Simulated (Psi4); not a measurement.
**UDSD-PBEP86/def2-TZVP (density fitting for correlation) run of doublet CH3B+**

Wanted: a single-point energy of doublet CH3B+. 

The calculation is run with Psi4 1.11.

3 further runs of the same task are left out: 3 set aside as unsound or not needed.

**1. The system as given**

The species is CH3B+ (5 atoms), meant as a doublet with charge +1. SMILES of the parent species: `B[CH]`. The shape is that of a GFN2-xTB optimisation. That shape belongs to the parent species and isn't relaxed for this state.

Bond lengths: B1–C2 1.463 Å, B1–H3 1.182 Å, B1–H4 1.174 Å, C2–H5 1.068 Å. Angles: B1–C2–H5 150.8°, C2–B1–H3 120.4°, C2–B1–H4 121.9°, H3–B1–H4 117.7°.

**2. A single-point energy at UDSD-PBEP86/def2-TZVP (density fitting for correlation)**

input.in

```
memory 1.6 GB

molecule geom {
  1 2
  B     -0.352450    -0.401400    -0.071360
  C      0.507540     0.779550    -0.141970
  H     -0.308550    -1.118250     0.866820
  H     -1.104620    -0.672740    -0.931370
  H      1.258080     1.412850     0.277880
  symmetry c1
  no_reorient
  no_com
}

set {
  basis                def2-TZVP
  reference            uks
  puream               true
  e_convergence        1e-09
  d_convergence        1e-08
  scf_type             pk
  dft_radial_points    99
  dft_spherical_points 590
  num_frozen_docc      2
  maxiter              200
}

e, wfn = energy("dsd-pbep86", return_wfn=True)
```

Command:

```sh
$ psi4 input.in input.out -n 1
```

input.out:

```text
Psi4 1.11 release

   => Loading Basis Set <=

    Name: DEF2-TZVP
    Role: ORBITAL
    Keyword: BASIS

         ---------------------------------------------------------
                                   SCF
                              UKS Reference
                        1 Threads,   1525 MiB Core
         ---------------------------------------------------------

  ==> Geometry <==

    Molecular point group: c1
    Full point group: C1

    Geometry (in Angstrom), charge = 1, multiplicity = 2:

       Center              X                  Y                   Z               Mass
    ------------   -----------------  -----------------  -----------------  -----------------
         B           -0.352450000000    -0.401400000000    -0.071360000000    11.009305360000
         C            0.507540000000     0.779550000000    -0.141970000000    12.000000000000
         H           -0.308550000000    -1.118250000000     0.866820000000     1.007825032230
         H           -1.104620000000    -0.672740000000    -0.931370000000     1.007825032230
         H            1.258080000000     1.412850000000     0.277880000000     1.007825032230

  Running in c1 symmetry.

  Rotational constants: A =      6.74620  B =      0.85648  C =      0.76000 [cm^-1]
  Rotational constants: A = 202245.90518  B =  25676.74360  C =  22784.11740 [MHz]
  Nuclear repulsion =   22.748848453748341

  Charge       = 1
  Multiplicity = 2
  Electrons    = 13
  Nalpha       = 7
  Nbeta        = 6

  ==> Algorithm <==

  SCF Algorithm Type is PK.
  DIIS enabled.
  MOM disabled.
  Fractional occupation disabled.
  Guess Type is SAD.
  Energy threshold   = 1.00e-09
  Density threshold  = 1.00e-08
  Integral threshold = 1.00e-12

  ==> Primary Basis <==

  Basis Set: DEF2-TZVP
    Blend: DEF2-TZVP
    Number of shells: 34
    Number of basis functions: 80
    Number of Cartesian functions: 90
    Spherical Harmonics?: true
    Max angular momentum: 3

  ==> DFT Potential <==

   => LibXC <=

    Version 7.1.2

   => Composite Functional: DSD-PBEP86 <=

    DSD-PBEP86 SCS Double Hybrid XC Functional (not dispersion corrected)

    Deriv               =              1
    GGA                 =           TRUE
    Meta                =          FALSE

    Exchange Hybrid     =           TRUE
    MP2 Hybrid          =           TRUE

   => Exchange Functionals <=

    0.2800     XC_GGA_X_PBE

   => Exact (HF) Exchange <=

    0.7200               HF

   => Correlation Functionals <=

    0.4400     XC_GGA_C_P86

   => MP2 Correlation <=

    MP2 SCS Hybrid      =           TRUE
    MP2 OS Alpha        =       0.510000
    MP2 SS Alpha        =       0.360000

   => LibXC Density Thresholds  <==

    XC_GGA_C_P86:  1.00E-15
    XC_GGA_X_PBE:  1.00E-15

   => Molecular Quadrature <=

    Radial Scheme          =       TREUTLER
    Pruning Scheme         =           NONE
    Nuclear Scheme         =       TREUTLER

    Blocking Scheme        =         OCTREE
    BS radius alpha        =              1
    Pruning alpha          =              1
    Radial Points          =             99
    Spherical Points       =            590
    Total Points           =         281818
    Total Blocks           =           2102
    Max Points             =            256
    Max Functions          =             80
    Weights Tolerance      =       1.00E-15

  ==> Integral Setup <==

  Using in-core PK algorithm.
   Calculation information:
      Number of atoms:                   5
      Number of AO shells:              34
      Number of primitives:             58
      Number of atomic orbitals:        90
      Number of basis functions:        80

      Integral cutoff                 1.00e-12
      Number of threads:                 1

  Performing in-core PK
  Using 10500840 doubles for integral storage.
  We computed 176133 shell quartets total.
  Whereas there are 177310 unique shell quartets.

  ==> DiskJK: Disk-Based J/K Matrices <==

    J tasked:                  Yes
    K tasked:                  Yes
    wK tasked:                  No
    Memory [MiB]:              530
    Schwarz Cutoff:          1E-12

  Cached 100.0% of DFT collocation blocks in 0.599 [GiB].

  Minimum eigenvalue in the overlap matrix is 6.7299849240E-04.
  Reciprocal condition number of the overlap matrix is 1.0653583577E-04.
    Using symmetric orthogonalization.

  ==> Pre-Iterations <==

  SCF Guess: Superposition of Atomic Densities via on-the-fly atomic UHF (no occupation information).

   -------------------------
    Irrep   Nso     Nmo
   -------------------------
     A         80      80
   -------------------------
    Total      80      80
   -------------------------

  ==> Iterations <==

                        Total Energy        Delta E     RMS |[F,P]|

   @UKS iter SAD:   -63.44848281417346   -6.34485e+01   0.00000e+00
   @UKS iter   1:   -63.97174869902965   -5.23266e-01   2.77391e-03 ADIIS/DIIS
   @UKS iter   2:   -64.00608140647866   -3.43327e-02   1.58794e-03 ADIIS/DIIS
   @UKS iter   3:   -64.01855972392011   -1.24783e-02   5.19866e-04 ADIIS/DIIS
   @UKS iter   4:   -64.02143251531936   -2.87279e-03   1.97707e-04 ADIIS/DIIS
   @UKS iter   5:   -64.02221619795992   -7.83683e-04   7.44322e-05 DIIS
   @UKS iter   6:   -64.02231714706636   -1.00949e-04   2.65537e-05 DIIS
   @UKS iter   7:   -64.02233142197926   -1.42749e-05   1.53865e-05 DIIS
   @UKS iter   8:   -64.02234066410637   -9.24213e-06   7.73416e-06 DIIS
   @UKS iter   9:   -64.02234354625338   -2.88215e-06   2.91669e-06 DIIS
   @UKS iter  10:   -64.02234383338734   -2.87134e-07   1.14755e-06 DIIS
   @UKS iter  11:   -64.02234387090067   -3.75133e-08   3.44540e-07 DIIS
   @UKS iter  12:   -64.02234387336614   -2.46547e-09   1.18802e-07 DIIS
   @UKS iter  13:   -64.02234387361925   -2.53110e-10   2.32802e-08 DIIS
   @UKS iter  14:   -64.02234387362650   -7.24754e-12   8.45557e-09 DIIS
  Energy and wave function converged.

  ==> Post-Iterations <==

   Electrons on quadrature grid:
      Nalpha   =    7.0000000163 ; deviation = 1.635e-08
      Nbeta    =    6.0000000174 ; deviation = 1.739e-08
      Ntotal   =   13.0000000337 ; deviation = 3.374e-08

   @Spin Contamination Metric:   1.583638566E-02
   @S^2 Expected:                7.500000000E-01
   @S^2 Observed:                7.658363857E-01
   @S   Expected:                5.000000000E-01
   @S   Observed:                5.000000000E-01

    Orbital Energies [Eh]
    ---------------------

    Alpha Occupied:

       1A    -11.299764     2A     -7.585068     3A     -1.191483
       4A     -0.950385     5A     -0.787248     6A     -0.726293
       7A     -0.724108

    Alpha Virtual:

       8A     -0.355698     9A     -0.187391    10A     -0.096378
      11A     -0.066223    12A     -0.038112    13A     -0.019054
      14A      0.004677    15A      0.019639    16A      0.060125
      17A      0.088765    18A      0.108837    19A      0.134816
      20A      0.197843    21A      0.204594    22A      0.236758
      23A      0.307715    24A      0.320375    25A      0.334181
      26A      0.387794    27A      0.452647    28A      0.535077
      29A      0.579533    30A      0.630938    31A      0.662896
      32A      0.688882    33A      0.754140    34A      0.765818
      35A      0.796124    36A      0.806146    37A      0.855618
      38A      1.101486    39A      1.305710    40A      1.333978
      41A      1.379685    42A      1.404857    43A      1.448297
      44A      1.594775    45A      1.608540    46A      1.645303
      47A      1.653735    48A      1.654229    49A      1.763280
      50A      1.776821    51A      1.824700    52A      1.867478
      53A      1.875058    54A      2.064704    55A      2.135926
      56A      2.185876    57A      2.238665    58A      2.294847
      59A      2.355990    60A      2.381175    61A      2.510864
      62A      2.575226    63A      2.614502    64A      2.711950
      65A      2.769864    66A      2.799187    67A      2.834367
      68A      2.866067    69A      2.974281    70A      3.033064
      71A      3.102113    72A      3.121395    73A      3.366344
      74A      3.492125    75A      3.553502    76A      3.802195
      77A      3.848458    78A      4.490336    79A     15.053374
      80A     22.332919

    Beta Occupied:

       1A    -11.278623     2A     -7.584757     3A     -1.111474
       4A     -0.937995     5A     -0.786930     6A     -0.727969

    Beta Virtual:

       7A     -0.326519     8A     -0.324043     9A     -0.132110
      10A     -0.088876    11A     -0.059200    12A     -0.036007
      13A     -0.017216    14A      0.021622    15A      0.022876
      16A      0.062815    17A      0.094920    18A      0.146062
      19A      0.157618    20A      0.212904    21A      0.216561
      22A      0.242493    23A      0.321222    24A      0.323426
      25A      0.358617    26A      0.400183    27A      0.462411
      28A      0.578233    29A      0.586274    30A      0.632709
      31A      0.661997    32A      0.704823    33A      0.764249
      34A      0.797251    35A      0.802225    36A      0.823824
      37A      0.863521    38A      1.118319    39A      1.329036
      40A      1.392469    41A      1.395567    42A      1.430156
      43A      1.452392    44A      1.606168    45A      1.606369
      46A      1.647606    47A      1.661268    48A      1.671636
      49A      1.766797    50A      1.780028    51A      1.830480
      52A      1.867455    53A      1.883164    54A      2.079205
      55A      2.151323    56A      2.195476    57A      2.244600
      58A      2.300882    59A      2.361976    60A      2.395932
      61A      2.517389    62A      2.606410    63A      2.657197
      64A      2.730348    65A      2.774230    66A      2.801175
      67A      2.893716    68A      2.903903    69A      2.990618
      70A      3.086182    71A      3.116037    72A      3.155868
      73A      3.386040    74A      3.499247    75A      3.587935
      76A      3.811349    77A      3.858019    78A      4.502480
      79A     15.053985    80A     22.349284

    Final Occupation by Irrep:
              A
    DOCC [     6 ]
    SOCC [     1 ]
    NA   [     7 ]
    NB   [     6 ]

  @UKS Final Energy:   -64.02234387362650

   => Energetics <=

    Nuclear Repulsion Energy =             22.7488484537483409
    One-Electron Energy =                -125.7717037168517464
    Two-Electron Energy =                  41.9008653850105546
    DFT Exchange-Correlation Energy =      -2.9003539955336448
    Empirical Dispersion Energy =           0.0000000000000000
    VV10 Nonlocal Energy =                  0.0000000000000000
    Total Energy =                        -64.0223438736264967

  UHF NO Occupations:
  HONO-2 :    5  A 1.9982040
  HONO-1 :    6  A 1.9942859
  HONO-0 :    7  A 1.0000000
  LUNO+0 :    8  A 0.0057141
  LUNO+1 :    9  A 0.0017960
  LUNO+2 :   10  A 0.0003178
  LUNO+3 :   11  A 0.0001073

Computation Completed

Properties will be evaluated at   0.000000,   0.000000,   0.000000 [a0]

Properties computed using the SCF density matrix

 Multipole Moments:

 ------------------------------------------------------------------------------------
     Multipole            Electronic (a.u.)      Nuclear  (a.u.)        Total (a.u.)
 ------------------------------------------------------------------------------------

 L = 1.  Multiply by 2.5417464519 to convert [e a0] to [Debye]
 Dipole X            :         -1.5503115            2.1314221            0.5811106
 Dipole Y            :         -3.5186030            4.3315546            0.8129517
 Dipole Z            :          1.8144788           -1.8808255           -0.0663468
 Magnitude           :                                                    1.0014898

 ------------------------------------------------------------------------------------

	total time  =         10 seconds =       0.17 minutes

   => Loading Basis Set <=

    Name: (DEF2-TZVP AUX)
    Role: RIFIT
    Keyword: DF_BASIS_MP2

	 --------------------------------------------------------
	                          DF-MP2
	      2nd-Order Density-Fitted Moller-Plesset Theory
	              UMP2 Wavefunction,   1 Threads

	 --------------------------------------------------------

	 --------------------------------------------------------
	                 NBF =    80, NAUX =   197
	 --------------------------------------------------------
	   CLASS    FOCC     OCC    AOCC    AVIR     VIR    FVIR
	   ALPHA       2       7       5      73      73       0
	    BETA       2       6       4      74      74       0
	 --------------------------------------------------------

	-----------------------------------------------------------
	 ==================> DF-MP2 Energies <====================
	-----------------------------------------------------------
	 Reference Energy          =     -64.0223438736264967 [Eh]
	 Singles Energy            =      -0.0000000000000000 [Eh]
	 Same-Spin Energy          =      -0.0382885648406718 [Eh]
	 Opposite-Spin Energy      =      -0.1770389004213316 [Eh]
	 Correlation Energy        =      -0.2153274652620034 [Eh]
	 Total Energy              =     -64.2376713388885037 [Eh]
	-----------------------------------------------------------
	 ================> DF-SCS-MP2 Energies <==================
	-----------------------------------------------------------
	 SCS Same-Spin Scale       =       0.3600000000000000 [-]
	 SCS Opposite-Spin Scale   =       0.5100000000000000 [-]
	 SCS Same-Spin Energy      =      -0.0137838833426419 [Eh]
	 SCS Opposite-Spin Energy  =      -0.0902898392148791 [Eh]
	 SCS Correlation Energy    =      -0.2252095354524885 [Eh]
	 SCS Total Energy          =     -64.2475534090789893 [Eh]
	-----------------------------------------------------------

    DSD-PBEP86 Energy Summary
    -------------------------
    DFT Reference Energy                  =   -64.0223438736264967
    Scaled MP2 Correlation                =    -0.1040737225575210
    @Final double-hybrid DFT total energy =   -64.1264175961840124

	total time  =          0 seconds =       0.00 minutes

    Psi4 run time: 0:00:10.17
```

It took 11 s on 1 thread of INTEL XEON PLATINUM 8581C at 2.30GHz (Emerald Rapids), shared host; peak memory 0.92 GiB.

**3. Outcome**

At UDSD-PBEP86/def2-TZVP (density fitting for correlation), 2 core orbitals frozen:

| quantity | value |
| --- | --- |
| total energy | -64.12642 Eh |
| HOMO energy (SCF part's orbitals) (highest over α and β) | -19.70 eV |
| LUMO energy (SCF part's orbitals) (lowest over α and β) | -9.68 eV |
| ⟨S²⟩ | 0.766 |
